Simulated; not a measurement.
The gradient vanishes at this geometry of CH3(NH2).

```xyz
7

C     -0.4180     0.0000     0.0000
N      0.9616     0.0000     0.0000
H      1.4898     0.0000     0.8639
H      1.4898     0.0000    -0.8639
H     -0.9949     0.9945     0.0000
H     -1.5334     0.0000     0.0000
H     -0.9949    -0.9945     0.0000
```
Charge 0, spin multiplicity 1.

### Question
A frequency calculation with PBE/def2-TZVP, restricted follows. What does it show?

### Answer
Saddle of order 4, 2867i, 1259i, 628i, 453i cm⁻¹. Harmonic wavenumbers (cm⁻¹): 2867i, 1259i, 628i, 453i, 789, 1116, 1146, 1224, 1489, 1614, 2612, 2713, 3095, 3456, 3534. The lowest imaginary mode moves mainly H6, H5, H7. Stepping along it and relaxing lowers the energy by 131.1 kcal/mol: the bonds are kept, in a shape that is tetrahedral (that point against this one: C–N 1.44 against 1.38 Å; C–H 1.10/1.11 against 1.12/1.15 Å; sorted bond angles differing by up to 67°), and the point group is then Cs (first-order saddle, 660i cm⁻¹). Further pushes lead 4.75 kcal/mol lower still, to a minimum (same bonds, tetrahedral; Cs). At the first point the four-coordinate carbon is planar, held so by the C2v symmetry.
